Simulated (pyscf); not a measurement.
O=Ru(=O)(=O)=O + H₂S -> O=Ru(=O)(=O)(OH)–SH, an addition across a multiple bond or ene-type step (singlet surface; H–S broken, Ru–S, H–O formed). Optimised with ωB97X-D3(BJ)/def2-SVP in PySCF. Energies in kJ/mol from the separated reactants.

Small-basis levels: PySCF, no dispersion term, spherical d functions. AM1 to PM7: differences of heats of formation from MOPAC, which are fitted to 298 K values and so differ in kind from electronic energies by zero-point and thermal terms. GFN2-xTB: tblite. Cost: rough CPU time at the saddle relative to B3LYP/6-31G*+LANL2DZ, from one job on a shared machine.

```tsv
level	barrier	reaction energy	cost
HF/6-31G*+LANL2DZ	214.9	+33.6	0.3
BP86/6-31G*+LANL2DZ	89.1	+46.2	2
PBE/def2-SVP	75.4	+44.5	1
B3LYP/def2-SVP	113.1	+57.7	0.9
GFN2-xTB	30.5	-75.6	–
PM6	-145.7	-350.3	–
PM7	6.4	-107.1	–
ωB97M-D3(BJ)/def2-TZVP	136.0	+58.9	–
```

Against the last row the barrier runs from -281.7 (PM6) to +78.9 kJ/mol (HF/6-31G*+LANL2DZ). At PM6 this geometry lies under one side, so the entry may be no barrier of that level: it is a single point on another level's saddle. ωB97M-D3(BJ)/def2-TZVP has limits of its own. On the product side the descent ends in a point that may be a rotor saddle (no frequency run), 11.3 kJ/mol over the lowest minimum found and 68.3 kJ/mol under the saddle at ωB97X-D3(BJ)/def2-TZVP. At ωB97X-D3(BJ)/def2-TZVP the barrier from the zero used here is 124.1 kJ/mol. This is the saddle that the search found; another between the same sides may lie lower. 2 of the closed-shell references are unstable towards spin polarisation; treat their single-reference values with care. In the def2 sets elements past Kr carry core potentials, without spin-orbit coupling.
